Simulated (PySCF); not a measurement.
Start geometry of `O=CC1CCC1` (cyclobutanecarbaldehyde) from GFN2-xTB (Å):
```
atom  x, y, z in Å
O1    -2.8853    0.1595    0.6026
C2    -1.6908    0.1630    0.7092
C3    -0.7166   -0.0571   -0.4004
C4     0.3543   -1.1190   -0.0587
C5     1.4235   -0.0215    0.0375
C6     0.3989    1.0121   -0.4512
H7    -1.2042    0.3361    1.6913
H8    -1.2537   -0.2180   -1.3354
H9     0.1684   -1.6726    0.8598
H10    0.5175   -1.8253   -0.8684
H11    2.2869   -0.1582   -0.6094
H12    1.7734    0.1585    1.0513
H13    0.5846    1.3778   -1.4577
H14    0.2424    1.8643    0.2073
```

What comes out of this run: PBE0-D3(BJ)/def2-SVP geometry optimisation, gas phase in PySCF?

```
atom  x, y, z in Å
O1    -2.8832    0.2577    0.5574
C2    -1.6871    0.2547    0.6661
C3    -0.7126    0.0286   -0.4484
C4     0.3675   -1.0370   -0.1120
C5     1.4397    0.0653   -0.0087
C6     0.4119    1.0997   -0.5074
H7    -1.2023    0.4311    1.6676
H8    -1.2788   -0.1315   -1.3767
H9     0.1846   -1.6210    0.8037
H10    0.5260   -1.7468   -0.9356
H11    2.3280   -0.0704   -0.6423
H12    1.7859    0.2483    1.0192
H13    0.5926    1.4611   -1.5292
H14    0.2593    1.9795    0.1374
```

The energy falls by 3.0 kJ/mol over 5 energy and gradient evaluations, the largest force component goes from 0.0096 to 1.8e-04 Eh/bohr, and the atoms move by 0.023 Å rms after alignment. The bond that changes most is C2–H7 (aldehyde carbon to formyl hydrogen), which lengthens by 0.017 Å. Bonds longer at the end by more than 0.005 Å: 12 of 14; shorter: 0. Rotational constants go from 8929, 2363, 2129 to 8818, 2341, 2110 MHz. The orientation of the end geometry is arbitrary; only internal coordinates are fixed.

The run used 124 basis functions and 35 SCF cycles in all.

Not checked by PBE0-D3(BJ)/def2-SVP frequencies. The numbers are those of one conformer.

Cost: the PBE0-D3(BJ)/def2-SVP geometry optimisation behind this (14 atoms in its input) took 26 s (wall time) on one thread of Arm Neoverse V2, with a peak memory of 0.7 GiB. The host was shared with other jobs.
